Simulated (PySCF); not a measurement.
Predicted microwave data (PBE0-D3(BJ)/def2-SVP geometry optimisation, gas phase in PySCF) for one isomer of C2H3O2 (doublet):

| Property | Result |
| --- | --- |
| Rotational constants | A = 13463, B = 9316, C = 5704 MHz |
| Dipole components | \|μa\| = 3.20 D, \|μb\| = 0.04 D, \|μc\| = 0.03 D |
| Inertial defect | -3.18 u·Å² |
| κ | -0.07 |

Task: Which candidate fits, each taken in the one conformer that was computed?
A. `[O:1]=[CH:2][CH:3][OH:4]` (doublet state) with O1–C2–C3–O4 0°, C2–C3–O4–H 0°
B. acetyloxyl radical (`C([O])(=O)C`)
C. `[CH2:1][O:2][CH:3]=[O:4]` (doublet state) with H–C1–O2–C3 0° and 180°, C1–O2–C3–O4 0°
D. `[O:1]=[C:2][CH2:3][OH:4]` (doublet state) with O1–C2–C3–O4 -14°, C2–C3–O4–H 44° (Cc-HOCH2CO radical)
E. `[CH3:1][O:2][C:3]=[O:4]` (doublet state) with C1–O2–C3–O4 0°

Result: B. It is CC([O])=O, an asymmetric top. The candidates at the same level (rigid rotor, commonest isotopes):

| SMILES | A (MHz) | B (MHz) | C (MHz) | μa (D) | μb (D) | μc (D) | Δ (u·Å²) | point group | rotor |
| --- | --- | --- | --- | --- | --- | --- | --- | --- | --- |
| O=[C]CO | 21599 | 6186 | 4993 | 0.93 | 0.78 | 0.97 | -3.88 | – | asymmetric top |
| O=C[CH]O | 21274 | 7182 | 5369 | 1.07 | 1.73 | 0.00 | 0.00 | Cs | asymmetric top |
| CO[C]=O | 23486 | 6787 | 5449 | 2.54 | 0.80 | 0.00 | -3.24 | near Cs | asymmetric top |
| CC([O])=O | 13463 | 9316 | 5704 | 3.20 | 0.04 | 0.03 | -3.18 | near Cs | asymmetric top |
| [CH2]OC=O | 23704 | 7098 | 5462 | 1.33 | 0.93 | 0.00 | 0.00 | Cs | asymmetric top |

`CO[C]=O` has A 74 % too high; `O=[C]CO` has A 60 % too high; `[CH2]OC=O` has A 76 % too high; `O=C[CH]O` has A 58 % too high. No structure here is proved a minimum.

Run times: 5 timed runs behind this (PBE0-D3(BJ)/def2-SVP geometry optimisation; inputs of 7 atoms) took 7.5 to 57 s of wall time each (median 14 s), on one thread of Arm Neoverse V2 or Intel Xeon Platinum 8259CL (where recorded). Some hosts were shared, so the times are rough.
